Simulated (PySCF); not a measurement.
# One elementary step

Start structure (C₂H₃Cl₂F, singlet), relaxed at PBE0-D4/def2-TZVP:

```
8
angstrom
F -0.2455 -1.5651 0.6102
C -0.2656 -0.5155 -0.2358
Cl 0.6063 -0.9954 -1.7074
Cl -1.9633 -0.1854 -0.6414
C 0.3779 0.6792 0.4078
H 1.4096 0.4312 0.6592
H 0.3621 1.5265 -0.2744
H -0.1723 0.9297 1.3154
```

The step: C₂H₃Cl₂F (CC(F)(Cl)Cl) → C₂H₂Cl₂ (C=C(Cl)Cl) + HF; bonds formed: F1–H8; bonds broken: F1–C2, C5–H8. PySCF 2.14 with density fitting (its default auxiliary sets; JK sets also for MP2 and CCSD(T)); basis: def2-TZVPP and def2-QZVPP; cores frozen in the correlated methods. Extrapolation: Hartree–Fock as exp(−7.88 √X), correlation as X^−2.97. Energies below are by CCSD(T) at an estimated basis limit (MP2 extrapolated from triple and quadruple zeta, plus CCSD(T) − MP2 in triple zeta).

Problem. What are the electronic barrier and the energy of the step, from the start structure to the end structure? (Judge from chemistry; the value comes from the calculation.)

Solution. By the calculation: Barrier 3.012 eV; step energy 0.664 eV (uphill); reverse barrier, their difference, 2.348 eV. Barrier and step energy count from the start structure, the reverse barrier from the end structure.

The saddle point: One imaginary mode of 1735i cm⁻¹.
```csv
pair,start (Å),saddle (Å),end (Å)
F1–H8,2.59,1.31,0.93
F1–C2,1.35,2.00,3.26
C5–H8,1.09,1.28,2.15
```

Zero-point energy (harmonic, PBE0-D4): ZPE is 1.335 eV at the start and 1.147 eV at the saddle, so the barrier goes from 3.012 to 2.824 eV.

First-order rate constant out of the start structure at 898 K by transition-state theory, with harmonic vibrational free energies alone and no tunnelling: ΔA‡ = 2.799 eV, so k = (kB T/h) exp(−ΔA‡/kB T) ≈ 10^-2 s⁻¹ (an order of magnitude at best: rotation, the number of equivalent paths and anharmonicity are left out).

The T1 diagnostic stays at or below 0.019.

For scale, one of the runs: CCSD(T)/def2-TZVPP, 219 basis functions, launched by `OMP_NUM_THREADS=4 python run.py`. The run took 21 min on 4 CPU threads of an Intel Xeon (shared host), with 4 GiB of host memory at its peak.
